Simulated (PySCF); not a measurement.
# SiH3O (SMILES [O][SiH3]) at UCCSDT/STO-3G

What is the energy change on altering one bond length of SiH3O at UCCSDT/STO-3G? 

Program for the calculation: PySCF 2.14.0.

15 further runs of the same task are left out: 6 that didn't finish, 9 set aside as unsound or not needed.

**1. The structure to begin with**

SiH3O: 5 atoms, total charge 0, spin state doublet. As SMILES, `[O][SiH3]`. Geometry: relaxed at GFN2-xTB.

Bond lengths: O1–Si2 1.530 Å, Si2–H3 1.490 Å, Si2–H4 1.494 Å, Si2–H5 1.496 Å. Angles: O1–Si2–H3 115.3°, O1–Si2–H4 114.5°, O1–Si2–H5 114.3°, H3–Si2–H4 104.6°, H3–Si2–H5 104.2°, H4–Si2–H5 102.6°.

**2. The energy at UCCSDT/STO-3G**

File calc.py:

```python
# [O][SiH3]
from pyscf import gto, scf, cc

system = gto.M(
    atom='''
O   -1.416610   0.267850   0.690210
Si  -0.065850   0.007840   0.019870
H   -0.120650  -0.242400  -1.447490
H    0.685890  -1.159260   0.572930
H    0.917210   1.125960   0.164480
''',
    spin=1,
    basis='sto-3g',
    max_memory=1860,
    verbose=4,
)

calc0 = scf.UHF(system)
calc0.conv_tol = 1e-10
calc0.kernel()
if not calc0.converged:
    calc0 = calc0.newton().run(calc0.mo_coeff, calc0.mo_occ)

mycc = cc.CCSDT(calc0, frozen=6)
mycc.kernel()
etot = mycc.e_tot
print('Final energy', etot)
```

The run is started by

```bash
$ OMP_NUM_THREADS=1 python calc.py
```

Standard output:

```text
PySCF version 2.14.0

[INPUT] num. atoms = 5
[INPUT] num. electrons = 25
[INPUT] charge = 0
[INPUT] spin (= nelec alpha-beta = 2S) = 1
[INPUT] symmetry False subgroup None
[INPUT] Mole.unit = angstrom
[INPUT] Symbol           X                Y                Z      unit          X                Y                Z       unit  Magmom
[INPUT]  1 O     -1.416610000000   0.267850000000   0.690210000000 AA   -2.677004925320   0.506163142465   1.304307868436 Bohr   0.0
[INPUT]  2 Si    -0.065850000000   0.007840000000   0.019870000000 AA   -0.124438465303   0.014815452817   0.037548858095 Bohr   0.0
[INPUT]  3 H     -0.120650000000  -0.242400000000  -1.447490000000 AA   -0.227995456929  -0.458069612595  -2.735359668047 Bohr   0.0
[INPUT]  4 H      0.685890000000  -1.159260000000   0.572930000000 AA    1.296144251578  -2.190683907163   1.082680788547 Bohr   0.0
[INPUT]  5 H      0.917210000000   1.125960000000   0.164480000000 AA    1.733275698712   2.127756027215   0.310822152968 Bohr   0.0

nuclear repulsion = 59.280886767724
number of shells = 11
number of NR pGTOs = 51
number of NR cGTOs = 17
basis = sto-3g
ecp = {}

******** <class 'pyscf.scf.uhf.UHF'> ********
method = UHF
initial guess = minao
damping factor = 0
level_shift factor = 0
DIIS = <class 'pyscf.scf.diis.CDIIS'>
diis_start_cycle = 1
diis_space = 8
diis_damp = 0
SCF conv_tol = 1e-10
SCF conv_tol_grad = None
SCF max_cycles = 50
direct_scf = True
direct_scf_tol = 1e-13
number electrons alpha = 13  beta = 12
Set gradient conv threshold to 1e-05
init E= -360.756872272608
[... the frontier-level lines of each cycle are left out ...]

[... 73 lines left out ...]
converged SCF energy = -361.13090435388  <S^2> = 0.75558833  2S+1 = 2.0055805
[... 17 lines left out ...]
WARN: A large `blksize_v_aaa` is being used, which may cause large memory consumption
[... 3 lines left out ...]
WARN: A large `blksize_v_aab` is being used, which may cause large memory consumption
[... 10 lines left out ...]
Init t2, MP2 energy = -0.0535782164639115
[... 33 lines left out ...]
UCCSDT converged
[... 3 lines left out ...]
Final energy -361.2105771507907
```

Run time: 2 s. Hardware: 1 thread of Arm Neoverse V1, shared host; peak memory 0.1 GiB.

**3. The distorted shape**

File calc.py:

```python
from pyscf import gto, scf, cc

molecule = gto.M(
    atom=[
    ('O', (-1.613224, 0.044224, 0.661288)),
    ('Si', (-0.262464, -0.215786, -0.009052)),
    ('H', (-0.317264, -0.466026, -1.476412)),
    ('H', (0.489276, -1.382886, 0.544008)),
    ('H', (0.917210, 1.125960, 0.164480)),
],
    verbose=3,
    spin=1,
    max_memory=1860,
    basis='sto-3g',
)

hf = scf.UHF(molecule)
hf.conv_tol = 1e-10
hf.kernel()
if not hf.converged:
    hf = hf.newton().run(hf.mo_coeff, hf.mo_occ)

mycc = cc.CCSDT(hf, frozen=6)
mycc.kernel()
e_final = mycc.e_tot
print('E(%s) = %.9f' % ('CCSDT', e_final))
```

The run is started by

```bash
$ OMP_NUM_THREADS=1 python calc.py
```

Standard output:

```text
converged SCF energy = -361.085798450626  <S^2> = 0.78929229  2S+1 = 2.0389137
_make_eris_incore_UCCSDT

WARN: A large `blksize_v_aaa` is being used, which may cause large memory consumption
      for storing contraction intermediates. If memory is sufficient, consider using
      `pyscf.cc.uccsdt_highm.UCCSDT` instead.

WARN: A large `blksize_v_aab` is being used, which may cause large memory consumption
      for storing contraction intermediates. If memory is sufficient, consider using
      `pyscf.cc.uccsdt_highm.UCCSDT` instead.

UCCSDT converged
E(UCCSDT) = -361.1787750024023   E_corr = -0.09297655177616841
E_corr(same-spin) = -0.00606479502666471
E_corr(oppo-spin) = -0.0869117567495037
E(CCSDT) = -361.178775002
```

Wall time 2.6 s (1 thread of Arm Neoverse V1, shared host); peak memory 0.1 GiB.

**4. Summary of results**

Level: UCCSDT/STO-3G, 6 core orbitals frozen.

```
                                                                   quantity          value
                                                  first shape: total energy  -361.21058 Eh
                          first shape: dipole moment (Hartree–Fock density)         0.52 D
    first shape: HOMO energy (Hartree–Fock orbitals) (highest over α and β)       -9.13 eV
     first shape: LUMO energy (Hartree–Fock orbitals) (lowest over α and β)        7.54 eV
                   first shape: correlation energy (6 core orbitals frozen)      -79.7 mEh
                             first shape: ⟨S²⟩ of the reference determinant          0.756
                                                 first shape: T1 diagnostic          0.013
                                              distorted shape: total energy  -361.17878 Eh
                      distorted shape: dipole moment (Hartree–Fock density)         0.50 D
distorted shape: HOMO energy (Hartree–Fock orbitals) (highest over α and β)       -9.16 eV
 distorted shape: LUMO energy (Hartree–Fock orbitals) (lowest over α and β)        6.90 eV
               distorted shape: correlation energy (6 core orbitals frozen)      -93.0 mEh
                         distorted shape: ⟨S²⟩ of the reference determinant          0.789
                                             distorted shape: T1 diagnostic          0.020
         energy change with the Si2–H5 bond stretched from 1.496 to 1.795 Å       0.865 eV
```

With the Si2–H5 bond stretched from 1.496 to 1.795 Å the energy rises by 0.87 eV (83.5 kJ/mol). The first shape isn't relaxed at this level, so the change isn't measured from a minimum. The minimal basis adds a large error of its own. Mulliken charges (first shape) of the mean-field density run from -0.35 on O1 to +0.84 on Si2. Mulliken charges (distorted shape) of the mean-field density run from -0.34 on O1 to +0.81 on Si2.
